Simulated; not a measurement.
The first iterations of a band of BH$_{4}$N (6 atoms, charge 0, multiplicity 1).

Computed with an electronic-structure code, RKS PBE0-D4/def2-SVPD.

```yaml
movable_images: 5
climbing_image: yes
spring: 5.0 eV/Å²
optimiser: quadratic models (default)
start_path: through a guess of the saddle point
force_threshold: 0.05 eV/Å
iteration_limit: 60
end_points: relaxed
```

Image 0:

```xyz
6
Properties=species:S:1:pos:R:3
B 0.435 0.015 0.113
N 0.724 -0.016 1.471
H 0.019 -0.136 2.183
H 1.660 0.079 1.839
H 1.337 0.163 -0.674
H -0.712 -0.106 -0.244
```

Image 6:

```xyz
6
Properties=species:S:1:pos:R:3
B 0.026 0.207 -0.340
N 0.954 -0.126 0.976
H 0.557 -0.733 1.707
H 1.118 0.796 1.399
H 1.865 -0.486 0.703
H -1.058 0.341 0.243
```

| iteration | highest image above the first end (eV) | largest band force component (eV/Å) |
| --- | --- | --- |
| 1 | 7.083 | 9.246 |
| 2 | 5.342 | 6.319 |
| 3 | 4.731 | 5.735 |
| 4 | 5.160 | 1.756 |
| 5 | 4.805 | 2.082 |

Question: Does the band converge within its limit, and where does its top end?

Answer: The forces met the threshold. It ended after 15 iterations with the highest image 4.836 eV above the first end. The profile has 2 maxima (images 3, 5) with wells between them (image 4): this band takes more than one step, which may be the mechanism or a detour left from its start path. Neighbouring images differ by up to 2.2 eV, so the band resolves the path poorly. A vibrational analysis at the climbing image gives one clearly imaginary mode, 1315i cm⁻¹: a first-order saddle point. The orbitals stay closed-shell, which can raise the energy where a bond breaks towards radicals; this wasn't checked here.

The run took 71 s on 1 thread of Arm Neoverse V2, on a shared host, peak memory 0.12 GiB.
